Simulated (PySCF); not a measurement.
Gas-phase reaction: 3 C4H8 (1-butene) → 4 C3H6 (cyclic)

Computed with PySCF (xtb for GFN2) and rigid-rotor harmonic-oscillator thermochemistry at 1 bar. Table values come from the NASA 1993 polynomials. † marks an energy on the PBE0/def2-TZVP geometry and frequencies; other levels use their own. MP2 freezes the core. 6-31G* has spherical d functions here. All species are closed-shell singlets. B3LYP is the form with VWN-RPA correlation. For this reaction the table lies outside the span of B3LYP, M06-2X, MP2, PBE0, r2SCAN, ωB97M-V, ωB97X-V in their largest bases here; which side is off was not settled. MP2 isn't extrapolated to the basis-set limit.

| level | ΔH°(298 K), kJ |
|---|---|
| table | 214.8 |
| B3LYP/6-31G* | … |
| GFN2-xTB | 57.7 |
| HF/6-31G* | 204.9 |
| MP2/def2-TZVPP† | … |
| PBE/def2-TZVP† | … |
| PBE0/def2-QZVP† | 156.0 |
| PBE0/def2-SVP† | 150.5 |
| PBE0/def2-TZVP | 156.3 |
| r2SCAN/def2-TZVP† | … |
| ωB97M-V/def2-TZVP† | 191.4 |
| ωB97X-V/def2-TZVP† | 167.5 |

### Question
Fill in the missing entries.

### Answer

- B3LYP/6-31G*, ΔH°(298 K), kJ: 204.1
- MP2/def2-TZVPP†, ΔH°(298 K), kJ: 181.4
- PBE/def2-TZVP†, ΔH°(298 K), kJ: 169.4
- r2SCAN/def2-TZVP†, ΔH°(298 K), kJ: 184.4
